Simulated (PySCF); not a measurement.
Stepwise substitution at one centre (C F-H). All species are isolated molecules in the gas phase. Strings in code marks are SMILES.

Calculation: B3LYP-D3(BJ)/def2-TZVP (PySCF). B3LYP has the VWN-RPA correlation part, as in Gaussian. Excitations are Tamm–Dancoff values on a coarser integration grid. The basis has no diffuse functions, so Rydberg states are missing or too high.

```json
[
 {"species": "0 of 4 F replaced by H", "HOMO–LUMO gap (eV)": "14.51", "S1–T1 gap (TDA) (eV)": "–", "S1 oscillator strength": "0.000"},
 {"species": "1 of 4 F replaced by H (`FC(F)F`)", "HOMO–LUMO gap (eV)": "12.67", "S1–T1 gap (TDA) (eV)": "1.01", "S1 oscillator strength": "0.117"},
 {"species": "2 of 4 F replaced by H (`FCF`)", "HOMO–LUMO gap (eV)": "11.08", "S1–T1 gap (TDA) (eV)": "[?]", "S1 oscillator strength": "0.096"},
 {"species": "3 of 4 F replaced by H (`CF`)", "HOMO–LUMO gap (eV)": "[?]", "S1–T1 gap (TDA) (eV)": "0.51", "S1 oscillator strength": "0.020"}
]
```

Question: What belongs in the gaps?

Answer: 
- 2 of 4 F replaced by H (`FCF`), S1–T1 gap (TDA) (eV): 0.54
- 3 of 4 F replaced by H (`CF`), HOMO–LUMO gap (eV): 10.86
